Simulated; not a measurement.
# Molecular dynamics of C$_{2}$H$_{4}$F$_{2}$N$_{2}$

Input file:

```yaml
crystal:
  periodic: [false, false, false]
  atoms:
    - { symbol: F, position_ang: [0.630816, -2.069801, 0.312828] }
    - { symbol: C, position_ang: [0.698988, -0.774016, -0.192141] }
    - { symbol: F, position_ang: [1.832321, -0.666777, -0.993746] }
    - { symbol: "N", position_ang: [-0.611668, -0.260154, -0.920233] }
    - { symbol: C, position_ang: [-0.718027, 0.803441, 0.20338] }
    - { symbol: "N", position_ang: [0.561262, 0.327376, 0.939307] }
    - { symbol: H, position_ang: [-1.34936, -1.009288, -0.680045] }
    - { symbol: H, position_ang: [-1.623221, 0.709413, 0.849049] }
    - { symbol: H, position_ang: [-0.661595, 1.840467, -0.204543] }
    - { symbol: H, position_ang: [1.323585, 1.04804, 0.689144] }
magnetization:
  spin_polarized: true
basis:
  gaussian: { orbitals: STO-3G }
hamiltonian:
  xc: pbe
  dispersion: d4
md:
  timestep: 0.5
  n_steps: 146
  ensemble: nve_milne
  temperature: 100.0
  initial_velocities: maxwell_boltzmann
  seed: 970749
```

Launched with:

```bash
$ dft run input.yaml --threads 1 --pin off --max-ram 2048MiB --backend cpu --events-out ev --progress --plain --runs-dir out
```

It starts from a relaxed structure.

Output, in part (one step line in 3, the closing report, with atoms numbered from 0):

```
md step     0: t =     0.00 fs  T =   100.0 K  F+E_penalty+E_count = -10397.07128973 eV  E_kin = 0.103408 eV  conserved = -10396.96788173 eV  (26 SCF iters)
md step     3: t =     1.50 fs  T =    80.1 K  F+E_penalty+E_count = -10397.05073196 eV  E_kin = 0.082833 eV  conserved = -10396.96789913 eV  (22 SCF iters)
md step     6: t =     3.00 fs  T =    58.4 K  F+E_penalty+E_count = -10397.02823166 eV  E_kin = 0.060341 eV  conserved = -10396.96789051 eV  (22 SCF iters)
md step     9: t =     4.50 fs  T =    55.8 K  F+E_penalty+E_count = -10397.02560488 eV  E_kin = 0.057725 eV  conserved = -10396.96788029 eV  (22 SCF iters)
md step    12: t =     6.00 fs  T =    37.7 K  F+E_penalty+E_count = -10397.00686310 eV  E_kin = 0.038981 eV  conserved = -10396.96788165 eV  (22 SCF iters)
md step    15: t =     7.50 fs  T =    17.1 K  F+E_penalty+E_count = -10396.98560751 eV  E_kin = 0.017712 eV  conserved = -10396.96789552 eV  (21 SCF iters)
md step    18: t =     9.00 fs  T =    36.1 K  F+E_penalty+E_count = -10397.00520516 eV  E_kin = 0.037304 eV  conserved = -10396.96790086 eV  (22 SCF iters)
md step    21: t =    10.50 fs  T =    49.7 K  F+E_penalty+E_count = -10397.01926945 eV  E_kin = 0.051370 eV  conserved = -10396.96789918 eV  (21 SCF iters)
md step    24: t =    12.00 fs  T =    44.1 K  F+E_penalty+E_count = -10397.01351571 eV  E_kin = 0.045621 eV  conserved = -10396.96789464 eV  (22 SCF iters)
md step    27: t =    13.50 fs  T =    57.3 K  F+E_penalty+E_count = -10397.02718311 eV  E_kin = 0.059299 eV  conserved = -10396.96788424 eV  (22 SCF iters)
md step    30: t =    15.00 fs  T =    73.1 K  F+E_penalty+E_count = -10397.04349360 eV  E_kin = 0.075616 eV  conserved = -10396.96787746 eV  (22 SCF iters)
md step    33: t =    16.50 fs  T =    56.9 K  F+E_penalty+E_count = -10397.02673194 eV  E_kin = 0.058847 eV  conserved = -10396.96788501 eV  (22 SCF iters)
md step    36: t =    18.00 fs  T =    48.0 K  F+E_penalty+E_count = -10397.01752918 eV  E_kin = 0.049632 eV  conserved = -10396.96789741 eV  (22 SCF iters)
md step    39: t =    19.50 fs  T =    58.0 K  F+E_penalty+E_count = -10397.02785375 eV  E_kin = 0.059956 eV  conserved = -10396.96789801 eV  (22 SCF iters)
md step    42: t =    21.00 fs  T =    43.6 K  F+E_penalty+E_count = -10397.01299157 eV  E_kin = 0.045094 eV  conserved = -10396.96789713 eV  (23 SCF iters)
md step    45: t =    22.50 fs  T =    31.3 K  F+E_penalty+E_count = -10397.00028872 eV  E_kin = 0.032397 eV  conserved = -10396.96789148 eV  (22 SCF iters)
md step    48: t =    24.00 fs  T =    45.6 K  F+E_penalty+E_count = -10397.01500839 eV  E_kin = 0.047125 eV  conserved = -10396.96788323 eV  (23 SCF iters)
md step    51: t =    25.50 fs  T =    47.8 K  F+E_penalty+E_count = -10397.01730941 eV  E_kin = 0.049427 eV  conserved = -10396.96788290 eV  (23 SCF iters)
md step    54: t =    27.00 fs  T =    33.0 K  F+E_penalty+E_count = -10397.00200180 eV  E_kin = 0.034107 eV  conserved = -10396.96789528 eV  (23 SCF iters)
md step    57: t =    28.50 fs  T =    46.2 K  F+E_penalty+E_count = -10397.01568776 eV  E_kin = 0.047787 eV  conserved = -10396.96790026 eV  (23 SCF iters)
md step    60: t =    30.00 fs  T =    53.5 K  F+E_penalty+E_count = -10397.02324189 eV  E_kin = 0.055344 eV  conserved = -10396.96789802 eV  (22 SCF iters)
md step    63: t =    31.50 fs  T =    37.1 K  F+E_penalty+E_count = -10397.00624376 eV  E_kin = 0.038348 eV  conserved = -10396.96789600 eV  (23 SCF iters)
md step    66: t =    33.00 fs  T =    40.0 K  F+E_penalty+E_count = -10397.00921981 eV  E_kin = 0.041331 eV  conserved = -10396.96788910 eV  (23 SCF iters)
md step    69: t =    34.50 fs  T =    54.4 K  F+E_penalty+E_count = -10397.02417807 eV  E_kin = 0.056295 eV  conserved = -10396.96788347 eV  (23 SCF iters)
md step    72: t =    36.00 fs  T =    42.6 K  F+E_penalty+E_count = -10397.01189288 eV  E_kin = 0.044004 eV  conserved = -10396.96788925 eV  (22 SCF iters)
md step    75: t =    37.50 fs  T =    37.9 K  F+E_penalty+E_count = -10397.00713051 eV  E_kin = 0.039232 eV  conserved = -10396.96789821 eV  (23 SCF iters)
md step    78: t =    39.00 fs  T =    55.7 K  F+E_penalty+E_count = -10397.02546729 eV  E_kin = 0.057572 eV  conserved = -10396.96789559 eV  (22 SCF iters)
md step    81: t =    40.50 fs  T =    48.2 K  F+E_penalty+E_count = -10397.01777626 eV  E_kin = 0.049881 eV  conserved = -10396.96789509 eV  (22 SCF iters)
md step    84: t =    42.00 fs  T =    37.9 K  F+E_penalty+E_count = -10397.00706956 eV  E_kin = 0.039177 eV  conserved = -10396.96789294 eV  (22 SCF iters)
md step    87: t =    43.50 fs  T =    54.0 K  F+E_penalty+E_count = -10397.02373836 eV  E_kin = 0.055851 eV  conserved = -10396.96788757 eV  (22 SCF iters)
md step    90: t =    45.00 fs  T =    61.5 K  F+E_penalty+E_count = -10397.03145990 eV  E_kin = 0.063573 eV  conserved = -10396.96788653 eV  (22 SCF iters)
md step    93: t =    46.50 fs  T =    49.6 K  F+E_penalty+E_count = -10397.01916055 eV  E_kin = 0.051266 eV  conserved = -10396.96789442 eV  (23 SCF iters)
md step    96: t =    48.00 fs  T =    62.4 K  F+E_penalty+E_count = -10397.03243486 eV  E_kin = 0.064540 eV  conserved = -10396.96789525 eV  (22 SCF iters)
md step    99: t =    49.50 fs  T =    71.5 K  F+E_penalty+E_count = -10397.04182303 eV  E_kin = 0.073932 eV  conserved = -10396.96789111 eV  (22 SCF iters)
md step   102: t =    51.00 fs  T =    51.1 K  F+E_penalty+E_count = -10397.02071169 eV  E_kin = 0.052819 eV  conserved = -10396.96789273 eV  (23 SCF iters)
md step   105: t =    52.50 fs  T =    41.8 K  F+E_penalty+E_count = -10397.01108196 eV  E_kin = 0.043191 eV  conserved = -10396.96789127 eV  (21 SCF iters)
md step   108: t =    54.00 fs  T =    47.3 K  F+E_penalty+E_count = -10397.01682403 eV  E_kin = 0.048935 eV  conserved = -10396.96788906 eV  (22 SCF iters)
md step   111: t =    55.50 fs  T =    33.5 K  F+E_penalty+E_count = -10397.00258453 eV  E_kin = 0.034693 eV  conserved = -10396.96789183 eV  (22 SCF iters)
md step   114: t =    57.00 fs  T =    25.5 K  F+E_penalty+E_count = -10396.99429561 eV  E_kin = 0.026399 eV  conserved = -10396.96789620 eV  (22 SCF iters)
md step   117: t =    58.50 fs  T =    51.1 K  F+E_penalty+E_count = -10397.02077790 eV  E_kin = 0.052887 eV  conserved = -10396.96789040 eV  (22 SCF iters)
md step   120: t =    60.00 fs  T =    63.1 K  F+E_penalty+E_count = -10397.03310106 eV  E_kin = 0.065212 eV  conserved = -10396.96788895 eV  (22 SCF iters)
md step   123: t =    61.50 fs  T =    63.1 K  F+E_penalty+E_count = -10397.03310645 eV  E_kin = 0.065214 eV  conserved = -10396.96789262 eV  (22 SCF iters)
md step   126: t =    63.00 fs  T =    80.5 K  F+E_penalty+E_count = -10397.05115578 eV  E_kin = 0.083262 eV  conserved = -10396.96789332 eV  (22 SCF iters)
md step   129: t =    64.50 fs  T =    87.4 K  F+E_penalty+E_count = -10397.05827596 eV  E_kin = 0.090382 eV  conserved = -10396.96789366 eV  (22 SCF iters)
md step   132: t =    66.00 fs  T =    61.3 K  F+E_penalty+E_count = -10397.03126589 eV  E_kin = 0.063368 eV  conserved = -10396.96789777 eV  (22 SCF iters)
md step   135: t =    67.50 fs  T =    50.2 K  F+E_penalty+E_count = -10397.01976276 eV  E_kin = 0.051868 eV  conserved = -10396.96789446 eV  (22 SCF iters)
md step   138: t =    69.00 fs  T =    49.1 K  F+E_penalty+E_count = -10397.01868374 eV  E_kin = 0.050798 eV  conserved = -10396.96788602 eV  (23 SCF iters)
md step   141: t =    70.50 fs  T =    26.9 K  F+E_penalty+E_count = -10396.99570626 eV  E_kin = 0.027817 eV  conserved = -10396.96788935 eV  (21 SCF iters)
md step   144: t =    72.00 fs  T =    23.1 K  F+E_penalty+E_count = -10396.99175680 eV  E_kin = 0.023863 eV  conserved = -10396.96789420 eV  (21 SCF iters)
md step   146: t =    73.00 fs  T =    38.2 K  F+E_penalty+E_count = -10397.00742738 eV  E_kin = 0.039544 eV  conserved = -10396.96788340 eV  (27 SCF iters)
Total energy: -10397.00744533 eV, -382.0829762710 hartree
Atom 0 at     0.616505    -2.070173     0.300728 Å, force     0.041163     0.142636    -0.140910 eV/Å
Atom 1 at     0.696372    -0.774342    -0.222390 Å, force    -0.190425    -0.127342     1.332433 eV/Å
Atom 2 at     1.843173    -0.664074    -0.971734 Å, force     0.384519    -0.006259    -0.620231 eV/Å
Atom 3 at    -0.617177    -0.266569    -0.893607 Å, force    -0.671197    -0.647502    -0.733673 eV/Å
Atom 4 at    -0.716935     0.786249     0.205227 Å, force    -0.182609     0.601989     0.231824 eV/Å
Atom 5 at     0.574446     0.344648     0.928907 Å, force     0.135373    -0.206635    -0.055341 eV/Å
Atom 6 at    -1.359938    -1.038844    -0.676459 Å, force     0.500056     0.519714    -0.104360 eV/Å
Atom 7 at    -1.623820     0.720604     0.847358 Å, force    -0.067117    -0.086113     0.082760 eV/Å
Atom 8 at    -0.628295     1.828331    -0.190807 Å, force    -0.223373    -0.096995    -0.110648 eV/Å
Atom 9 at     1.278158     1.092475     0.599634 Å, force     0.273609    -0.093494     0.118147 eV/Å
Dipole moment:    -0.093271     0.070189    -0.026782 e Å
```

The run went to its last step. The conserved energy stayed within 0.0073 meV per atom of its start (net change -0.0001 meV per atom), so the integration is sound. The temperature averaged 0.51 of the 100 K drawn at the start: a run that starts near a minimum puts about half its kinetic energy into the potential. A run of 0.073 ps of so small a system gives no equilibrium averages. Limits of this set-up: minimal basis.

The same pairs are bonded in the first frame and the last. Pairs count as bonded within 1.25 times the sum of covalent radii (0.12 Å more for H–H).

Last frame:

```xyz
10
Properties=species:S:1:pos:R:3
F 0.617 -2.070 0.301
C 0.696 -0.774 -0.222
F 1.843 -0.664 -0.972
N -0.617 -0.267 -0.894
C -0.717 0.786 0.205
N 0.574 0.345 0.929
H -1.360 -1.039 -0.676
H -1.624 0.721 0.847
H -0.628 1.828 -0.191
H 1.278 1.093 0.600
```

Time of the run: 6.2 min on 1 thread of Arm Neoverse V2, on a shared host, peak memory 0.11 GiB.
